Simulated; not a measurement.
# Molecular dynamics of CH6ClN

input.yaml

```yaml
crystal:
  periodic: [false, false, false]
  atoms:
    - { symbol: "N", position_ang: [0.21701, -0.015835, -1.707679] }
    - { symbol: H, position_ang: [0.82247, -0.609638, -1.157445] }
    - { symbol: H, position_ang: [-0.327153, -0.729761, -2.217467] }
    - { symbol: H, position_ang: [0.86479, 0.351559, -2.429458] }
    - { symbol: C, position_ang: [-0.378829, 0.322365, 1.571629] }
    - { symbol: Cl, position_ang: [0.648165, -1.180887, 1.593436] }
    - { symbol: H, position_ang: [-0.524164, 0.602325, 0.535695] }
    - { symbol: H, position_ang: [0.146845, 1.049804, 2.172559] }
    - { symbol: H, position_ang: [-1.338194, 0.038335, 2.047204] }
basis:
  gaussian: { orbitals: cc-pVDZ }
hamiltonian:
  xc: pbe
  dispersion: d4
md:
  timestep: 1.0
  n_steps: 150
  ensemble: nvt_langevin
  temperature: 500.0
  initial_velocities: maxwell_boltzmann
  seed: 914909
  friction: 0.001
  masses: [{ species: H, mass: 3.016 }]
scf:
  lower_state_search: "off"
```

Run as:

```bash
$ dft run input.yaml --threads 1 --pin off --max-ram 2048MiB --backend cpu --events-out ev --progress --plain --runs-dir out
```

It goes on from the last frame of an earlier run, with new velocities.

Output, in part (step lines, the closing report, with atoms numbered from 0):

```
md step     0: t =     0.00 fs  T =   444.4 K  F+E_penalty+E_count = -15139.03632678 eV  E_kin = 0.517040 eV  (17 SCF iters)
[... lines left out ...]
Total energy: -15138.78304907 eV, -556.3400156177 hartree
Atom 0 at     0.075254    -0.263736    -1.886482 Å, force     0.504531     0.334184     0.153269 eV/Å
Atom 1 at    -0.248273    -1.151473    -2.271746 Å, force    -0.274835    -0.547856    -0.115009 eV/Å
Atom 2 at     0.391001     0.229044    -2.735041 Å, force    -0.077544     0.230336    -0.145328 eV/Å
Atom 3 at     0.984306    -0.529806    -1.461135 Å, force    -0.196306    -0.012735     0.145441 eV/Å
Atom 4 at    -0.335602     0.350803     1.360148 Å, force    -0.101362    -2.206893    -0.095050 eV/Å
Atom 5 at     0.554936    -1.268743     1.447499 Å, force     0.314211     0.544447    -0.191527 eV/Å
Atom 6 at     0.305081     1.203918     1.237737 Å, force     0.699777     0.611124    -0.067852 eV/Å
Atom 7 at    -0.899738     0.270595     2.258214 Å, force    -0.557648     0.692437     1.489316 eV/Å
Atom 8 at    -1.045018     0.170685     0.572242 Å, force    -0.310825     0.354956    -1.173260 eV/Å
Dipole moment:    -0.000842     0.185383    -0.284557 e Å
```

The steps, from the saved trajectory:

```
time (fs)  T (K)  potential energy less start (eV)
      0.0    444                             0.000
      5.0    372                             0.110
     10.0    266                             0.208
     15.0    352                             0.144
     20.0    360                             0.110
     25.0    321                             0.138
     30.0    216                             0.240
     35.0    293                             0.152
     40.0    275                             0.179
     45.0    267                             0.207
     50.0    239                             0.273
     55.0    353                             0.131
     60.0    295                             0.193
     65.0    217                             0.259
     70.0    185                             0.319
     75.0    232                             0.262
     80.0    360                             0.104
     85.0    257                             0.241
     90.0    247                             0.262
     95.0    198                             0.325
    100.0    276                             0.230
    105.0    261                             0.250
    110.0    377                             0.130
    115.0    250                             0.235
    120.0    221                             0.257
    125.0    220                             0.268
    130.0    266                             0.214
    135.0    314                             0.151
    140.0    290                             0.182
    145.0    226                             0.237
    150.0    200                             0.253
```

The run went to its last step. The mean temperature of the second half is 47 % below the set value. A run of 0.15 ps of so small a system gives no equilibrium averages.

The same pairs are bonded in the first frame and the last. Pairs count as bonded within 1.25 times the sum of covalent radii (0.12 Å more for H–H).

Last frame:

```xyz
9
Properties=species:S:1:pos:R:3
N 0.075 -0.264 -1.887
H -0.248 -1.151 -2.272
H 0.391 0.229 -2.735
H 0.984 -0.530 -1.461
C -0.336 0.351 1.360
Cl 0.555 -1.269 1.448
H 0.305 1.204 1.238
H -0.900 0.271 2.258
H -1.045 0.171 0.572
```

Time of the run: 96 s on 1 thread of Intel(R) Xeon(R) 6975P-C (Granite Rapids) (shared host), peak memory 0.12 GiB.
